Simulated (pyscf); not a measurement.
Single points on ωB97X-D3(BJ)/def2-SVP structures (PySCF, gas phase). Correlated levels are frozen-core, on RHF or UHF. ΔMP2 is the change of the MP2 total energy from the triple- to the quadruple-zeta basis.

`[CH2]=[C]=[CH2]` + `[ClH]` → `[CH2]=[C]([CH3])[Cl]`
Surface: singlet. Broken: Cl–H. Formed: C–H, C–Cl. Give ΔE‡ and ΔE from CCSD(T)/def2-TZVPP + ΔMP2(QZVPP), relative to the separated reactants.

ΔE‡ = 170.2 kJ/mol, ΔE = -132.8 kJ/mol. Zero-point energy shifts the barrier by +0.2 kJ/mol. It is an addition across a multiple bond or ene-type step, with an imaginary mode of 1591i cm⁻¹. On the product side the descent stops near the top of the methyl rotation, not in a minimum, 10.3 kJ/mol over the lowest minimum found and 294.1 kJ/mol under the saddle at ωB97X-D3(BJ). At ωB97X-D3(BJ) the barrier from the zero used here is 156.0 kJ/mol. One saddle was located; it need not be the lowest between these sides. The CCSD(T) − MP2 part came from the unnamed code, without density fitting, on the same reference.
